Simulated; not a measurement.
A first try at a ranking of conformers of C₅H₁₀O, SMILES CC(=O)C(C)C, using the Python package of the program (0.2.0).

The script, `run_conformers.py`:
```python
'''Rank force-field conformers of C5H10O by single points.'''

import logging
import sys

import dft as az
from rdkit import Chem
from rdkit.Chem import AllChem

logging.basicConfig(stream=sys.stdout, format='%(levelname)s:%(name)s:%(message)s')
logger = logging.getLogger('run')
logger.setLevel(logging.INFO)

BASIS_SET = '6-31G*'
XC = 'pbe0'

rd = Chem.AddHs(Chem.MolFromSmiles('CC(=O)C(C)C'))
ids = list(AllChem.EmbedMultipleConfs(rd, numConfs=20, randomSeed=749, pruneRmsThresh=0.4))
field = [energy for _, energy in AllChem.MMFFOptimizeMoleculeConfs(rd)]
distinct = {round(e, 2): i for i, e in zip(ids, field)}
chosen = sorted(distinct.items())[:3]
found = []
for force_field, index in chosen:
    system = az.Crystal.molecule()
    for atom, xyz in zip(rd.GetAtoms(), rd.GetConformer(index).GetPositions()):
        system = system.atom(atom.GetSymbol(), xyz.round(5).tolist())
    job = system.calculation().basis(gaussian=BASIS_SET).functional(XC)
    found.append(job.report['free_energy_ev'])
logger.info('conformer   MMFF (kcal/mol)   this level (kcal/mol)')
for (force_field, index), e in zip(chosen, found):
    logger.info(f'{index:9d} {force_field - chosen[0][0]:17.2f} {23.060548 * (e - min(found)):17.3f}')
```

```console
$ python run_conformers.py
Traceback (most recent call last):
  File "run_conformers.py", line 28, in <module>
    found.append(job.report['free_energy_ev'])
                 ^^^^^^^^^^
AttributeError: 'Calculation' object has no attribute 'report'
```

What is wrong, and how is it mended?

The fault: the calculation is never run. The change:

```diff
--- before
+++ after
@@ -27,3 +27,3 @@
     job = system.calculation().basis(gaussian=BASIS_SET).functional(XC)
-    found.append(job.report['free_energy_ev'])
+    found.append(job.run(threads=1).report['free_energy_ev'])
 logger.info('conformer   MMFF (kcal/mol)   this level (kcal/mol)')
```

With that change:

`python run_conformers.py` gives:
```text
INFO:run:conformer   MMFF (kcal/mol)   this level (kcal/mol)
INFO:run:        2              0.00             0.000
INFO:run:        1              0.89             0.908
```

The conformers keep their force-field geometries. It ran for 8.8 s on 1 thread of Arm Neoverse V2 (shared host), peak memory 0.34 GiB.
